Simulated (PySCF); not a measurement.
# C$_{4}$H$_{8}$O: calculation and literature

Geometry:
| atom | x (Å) | y (Å) | z (Å) |
| --- | --- | --- | --- |
| C1 | 1.954 | -0.518 | -0.979 |
| C2 | 1.507 | -0.671 | 0.258 |
| O3 | 0.306 | -0.331 | 0.774 |
| C4 | -0.635 | 0.276 | -0.092 |
| C5 | -1.895 | 0.566 | 0.708 |
| H6 | 2.944 | -0.844 | -1.235 |
| H7 | 1.375 | -0.075 | -1.769 |
| H8 | 2.116 | -1.119 | 1.032 |
| H9 | -0.217 | 1.207 | -0.500 |
| H10 | -0.858 | -0.400 | -0.929 |
| H11 | -2.639 | 1.034 | 0.069 |
| H12 | -1.663 | 1.232 | 1.535 |
| H13 | -2.300 | -0.358 | 1.111 |

- geometry from GFN2-xTB
- PBE0/pcSseg-1 with gauge-including orbitals
- code: PySCF 2.14.0 with density-fitted response routines
- no relativistic terms, gas phase, single conformer, one averaged value for each set of equivalent atoms

Reference values: estimated from measurements, as parent shift plus tabulated substituent increment (solution, not stated per compound (mostly CDCl3 or CCl4); Pretsch, Buehlmann, Badertscher, Structure Determination of Organic Compounds, 4th ed. (2009)).
```tsv
atoms	quantity	reference	computed	computed, scaled
C2	δ $^{13}$C	152.1	160.2	154.0
C1	δ $^{13}$C	86.2	86.7	82.3
```

Reference values: measured (solution, not stated per compound (mostly CDCl3 or CCl4); Pretsch, Buehlmann, Badertscher, Structure Determination of Organic Compounds, 4th ed. (2009)).
```
      atoms   quantity  reference  computed  computed, scaled
     H9/H10  δ $^{1}$H       3.66      3.71              3.59
H11/H12/H13  δ $^{1}$H       1.21      1.40              1.41
```

Computed shifts are σ(ref) − σ with the named reference compound (TMS for H and C) calculated as an isolated molecule at the same level. The measured values may be among those fitted. Shieldings were converted by linear fits to measured shifts (mostly CDCl3, TMS scale, for H and C): $^{13}$C (scatter 2.1 ppm rms, 2.3 ppm with the 13 outliers that the fit left out); $^{1}$H (scatter 0.17 ppm rms, 0.18 ppm with the 4 outliers that the fit left out). Occasional misses reach two or three times the rms, and more in compound classes unlike the fitted ones.

Question: How far are the unscaled $^{13}$C shifts from the references?

Answer: Mean signed difference +4.30 ppm, mean absolute 4.30 ppm over 2 comparisons; the largest is +8.1 ppm at C2 (alkene carbon bearing oxygen).

Question: How far are the unscaled $^{1}$H shifts from the references?

Answer: Mean signed difference +0.12 ppm, mean absolute 0.12 ppm over 2 comparisons; the largest is +0.19 ppm at H11/H12/H13 (hydrogen on a methyl carbon).

Cost: the PBE0/pcSseg-1 NMR shielding run behind this (13 atoms in its input) took 5.4 s of wall time on one thread (processor not recorded).
